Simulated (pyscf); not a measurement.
PySCF, gas phase, ωB97X-D3(BJ)/def2-SVP geometries.

For H₂N–B(Cl)–Cl + H₂ → H₂N–BH–Cl + HCl, a four-centre exchange (singlet surface; B–Cl, H–H broken, B–H, Cl–H formed), PBE/def2-TZVP gives ΔE‡ = 169.0 kJ/mol and ΔE = +57.3 kJ/mol (zero: the separated reactants). In which direction and how far do B3LYP-D3(BJ)/def2-TZVP, PBE0-D3(BJ)/def2-TZVP, ωB97M-D3(BJ)/def2-TZVP move these?

B3LYP-D3(BJ): ΔE‡ = 194.0 kJ/mol, ΔE = +56.4 kJ/mol; PBE0-D3(BJ): ΔE‡ = 178.2 kJ/mol, ΔE = +58.2 kJ/mol; ωB97M-D3(BJ): ΔE‡ = 197.1 kJ/mol, ΔE = +55.1 kJ/mol. PBE's barrier lies under all of them, by about 9 to 28 kJ/mol. Its reaction energy lies within 2.2 kJ/mol of all three. Low barriers are usual for a GGA, whose delocalisation error favours stretched bonds. This is the saddle that the search found; another between the same sides may lie lower.
